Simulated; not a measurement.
Stretching the Al1–Cl2 bond in AlCl (multiplicity 1 held). Energies count from the point at 2.160 Å.


Signs of static correlation in cc-pV(T+d)Z, from runs.

```tsv
R (Å)	T1 of restricted CCSD	⟨S²⟩ of UHF	largest double amplitude of restricted CCSD
1.728	0.010	0.000	0.103
1.944	0.011	0.000	0.103
2.160	0.012	0.000	0.100
2.376	0.012	0.000	0.092
2.592	0.014	0.000	0.076
2.916	0.016	0.000	0.075
3.240	0.019	0.000	0.098
3.780	0.026	0.000	0.109
4.320	?	0.000	0.111
4.968	?	1.003	0.112
5.832	0.116	1.027	0.167
6.913	0.040	1.030	0.112
8.641	0.024	1.030	0.112
```

### Question
Fill in the missing entries.

### Answer

- 4.320, T1 of restricted CCSD: 0.034
- 4.968, T1 of restricted CCSD: 0.051

Doubts at one or more of the structures used: T1 above 0.05 (R-CCSD(T)/cc-pV(T+d)Z, U-CCSD(T)/cc-pV(T+d)Z); a restricted determinant that unrestricted orbitals would lower (R-CCSD(T)/cc-pV(T+d)Z); a spin-contaminated determinant (U-CCSD(T)/cc-pV(T+d)Z); the program's own flag: other amplitudes (U-CCSD(T)/cc-pV(T+d)Z).
